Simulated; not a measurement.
Atom: germanium atom, Ge, charge 0, multiplicity 3.

Quantity: singlet-triplet gap (E(singlet) - E(triplet); the singlet is one closed-shell determinant, which may describe it poorly; each state is the SCF solution reached for its spin; for the singlet the Hartree-Fock reference is unstable and T1 is 0.015), in kcal/mol. Valence correlation only, unless marked. Open shells are spin-unrestricted. Spin-orbit coupling is left out. The frozen core is the preceding noble-gas configuration, with the filled d and f shells of earlier blocks. No relativistic terms. Basis-set limits of correlation are two-point, X^-3; Hartree-Fock from the larger set.

| level | program | singlet-triplet gap (kcal/mol) |
|---|---|---|
| HF/aug-cc-pVDZ | unnamed code | 37.8 |

Predict the CCSD(T)/CBS(aug-cc-pVTZ,aug-cc-pVQZ) result.

18.9 kcal/mol
